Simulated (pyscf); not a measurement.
## Substitution at Hf: Cl–HfH(Cl)–Cl + H• -> Cl–HfH(Cl)–Cl + H•

Gas phase, doublet surface, charge 0. Bonds broken: Hf2–H5. Bonds formed: Hf2–H6. PySCF, gas phase, ωB97X-D3(BJ)/def2-SVP geometries.

Transition state (Å):

```xyz
6

Cl    -0.5831     0.9871     1.6757
Hf    -1.7516    -0.1652     0.0240
Cl    -1.0169    -2.2599    -0.6794
Cl    -3.6576     0.7777    -0.9246
H     -2.8480    -1.0057     1.3854
H     -0.6565     0.6786    -1.3388
```

One imaginary mode, 148i cm⁻¹; descent along it reached the two sides named.

```tsv
bond	change	reactant side (Å)	saddle	product side
Hf2–H5	breaks	1.815	1.940	2.8
Hf2–H6	forms	2.8	1.941	1.814
```

Electronic energies relative to the separated reactants (kcal/mol):

```csv
level,barrier,reaction energy,reverse barrier
ωB97X-D3(BJ)/def2-TZVP,4.6,0.0,4.6
PBE/def2-TZVP,-5.4,0.0,-5.4
r²SCAN/def2-TZVP,-5.9,0.0,-5.9
B3LYP-D3(BJ)/def2-TZVP,-4.1,0.0,-4.1
PBE0-D3(BJ)/def2-TZVP,-1.2,0.0,-1.2
M06-2X/def2-TZVP,2.0,0.0,2.0
ωB97M-D3(BJ)/def2-TZVP,4.3,0.0,4.3
HF/def2-TZVP,20.0,0.0,20.0
```

With ωB97M-D3(BJ)/def2-TZVP energies and thermal terms (ideal gas, 1 atm, RRHO with modes under 100 cm⁻¹ raised to 100, one conformer, R ln 2 for rigid chiral ones), in kcal/mol:

| T (K) | ΔH‡ | ΔG‡ | ΔH | ΔG |
|---|---|---|---|---|
| 298 | 3.6 | 10.9 | 0.0 | 0.0 |
| 600 | 3.3 | 18.4 | 0.0 | 0.0 |
| 900 | 3.0 | 26.1 | 0.0 | 0.0 |
| 1200 | 2.8 | 33.8 | 0.0 | 0.0 |

At PBE, r²SCAN, B3LYP-D3(BJ), PBE0-D3(BJ) this geometry lies under the reactants; that is no barrier but a single point on another level's saddle. The two sides are the same species, so it lies equally far under the products. Whether this symmetric geometry is a saddle or a minimum at those levels was not checked. One saddle was located; it need not be the lowest between these sides. The angle at the attacked Hf is 180°. Open-shell species with a d-block atom are single-reference here; other states, and whether the spin sits on metal or ligand, were not checked. Elements past Kr carry the def2 core potentials, without spin-orbit coupling.
